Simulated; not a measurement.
A nudged elastic band was laid between two geometries of CH₆Si (8 atoms, charge 0, multiplicity 1).

Theory: RKS PBE-D4/def2-SVP.

```
movable images  : 7
climbing image  : yes
spring          : 5.0 eV/Å²
optimiser       : quadratic models (default)
start path      : through a guess of the saddle point
force threshold : 0.05 eV/Å
iteration limit : 60
end points      : relaxed
```

First end point:

```xyz
8
Properties=species:S:1:pos:R:3
Si 0.170 -0.023 0.339
H -0.256 -0.298 1.758
C 2.055 0.026 0.204
H 2.497 -0.941 0.516
H 2.371 0.230 -0.839
H 2.475 0.822 0.852
H -0.431 1.291 -0.086
H -0.400 -1.106 -0.540
```

Last end point:

```xyz
8
Properties=species:S:1:pos:R:3
Si -0.760 -0.050 0.453
H 1.092 -0.155 1.157
C 2.050 -0.036 0.550
H 2.586 -0.998 0.653
H 1.865 0.192 -0.512
H 2.598 0.793 1.035
H -0.494 1.224 -0.379
H -0.458 -0.969 -0.752
```

**Question.** What changes between the two ends?

**Answer.** Bonds broken: Si1–H2, Si1–C3. Bonds formed: H2–C3. CH6Si becomes CH4 + H2Si.

**Question.** Give the energies along the band, and the barrier.

**Answer.** It converged. The highest image is number 5 of 0 to 8, 2.79 eV above the first end and 0.65 eV above the last; the last end lies 2.14 eV above the first. A vibrational analysis at the climbing image gives one clearly imaginary mode, 1106i cm⁻¹: a first-order saddle point. The orbitals stay closed-shell, which can raise the energy where a bond breaks towards radicals; this wasn't checked here.

```
image  path coordinate (Å)  energy (eV)  Si1–H2 (Å)  Si1–C3 (Å)  H2–C3 (Å)
    0                 0.00         0.00        1.51        1.89       2.80
    1                 0.31         0.09        1.50        1.87       2.59
    2                 0.62         0.48        1.49        1.87       2.33
    3                 0.93         1.32        1.47        1.94       2.04
    4                 1.24         2.36        1.47        2.11       1.79
    5                 1.54         2.79        1.53        2.30       1.54
    6                 1.84         2.49        1.66        2.43       1.28
    7                 2.13         2.19        1.83        2.64       1.16
    8                 2.42         2.14        1.98        2.81       1.14
```

**Question.** What is the geometry of the highest image?

**Answer.** 
```xyz
8
Properties=species:S:1:pos:R:3
Si -0.378 -0.048 0.410
H 0.780 -0.182 1.403
C 1.925 -0.007 0.388
H 2.361 -1.000 0.599
H 2.038 0.252 -0.678
H 2.379 0.776 1.023
H -0.347 1.304 -0.266
H -0.278 -1.095 -0.674
```

**Question.** What are the harmonic wavenumbers there?

**Answer.** 1106i, 82, 385, 510, 626, 739, 763, 941, 950, 1123, 1373, 1393, 2088, 2131, 2134, 3006, 3132, 3145 cm⁻¹.

The band took 15 iterations and about 2.4 core-minutes.

Run time: 2.4 min on 1 thread of AMD EPYC 7R43 64-Core Processor (Zen 3), with other jobs on the host, peak memory 0.12 GiB.
